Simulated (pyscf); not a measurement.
Optimised with ωB97X-D3(BJ)/def2-SVP in PySCF.

PBE/def2-TZVP puts the barrier of :HGe–O–GeH₃ [singlet] + H₂ → H₃Ge–O–GeH₃ (multi-bond step; singlet surface; Ge–H, H–H broken, Ge–H, Ge–H, Ge–H formed) at 1.68 eV and the reaction energy at -1.06 eV, from the separated reactants. What do B3LYP-D3(BJ)/def2-TZVP, M06-2X/def2-TZVP, ωB97M-D3(BJ)/def2-TZVP give on the same structures?

B3LYP-D3(BJ): ΔE‡ = 1.94 eV, ΔE = -1.04 eV; M06-2X: ΔE‡ = 2.09 eV, ΔE = -1.21 eV; ωB97M-D3(BJ): ΔE‡ = 2.08 eV, ΔE = -1.13 eV. PBE's barrier lies under all of them, by 0.26 to 0.42 eV. Its reaction energy lies among theirs. Low barriers are usual for a GGA, whose delocalisation error favours stretched bonds. This is the saddle that the search found; another between the same sides may lie lower. Elements up to Kr have no core potential and no relativistic terms here.
